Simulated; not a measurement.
Basis-set extrapolation for `C/C(F)=C/F` (PBE0-D4/def2-TZVP geometry, frozen core). Multiplicity 1, RHF reference.

```csv
,def2-TZVPP,def2-QZVPP
HF,-314.906944,-314.921154
MP2 correlation,-0.982999,-1.063004
CCSD(T) correlation,-1.045687,not run
```

Energies in hartree. Use E(X) = E(∞) + A·exp(−7.88·√X) for Hartree–Fock and E(X) = E(∞) + B·X^(−2.97) for correlation, with X = 3 and 4, and add CCSD(T) minus MP2 of the smaller set to the MP2 limit.

Question: What is the CCSD(T) energy at the basis-set limit?

Answer: HF limit: -314.921154 + (-0.014210) × 0.13774 = -314.92311. MP2 limit: -1.063004 + (-0.080005) × 0.74074 = -1.12227. Higher-order term: -1.045687 − (-0.982999) = -0.06269. Total: -316.10807 hartree, 408.1 kJ/mol below CCSD(T)/def2-TZVPP.

Wall times of runs on this molecule (9 atoms): PBE0-D4/def2-TZVPP single point, 2.3 s; CCSD(T)/def2-TZVPP single point, 1.9 min. They ran on 2 threads (processor not recorded). The program was a development build.
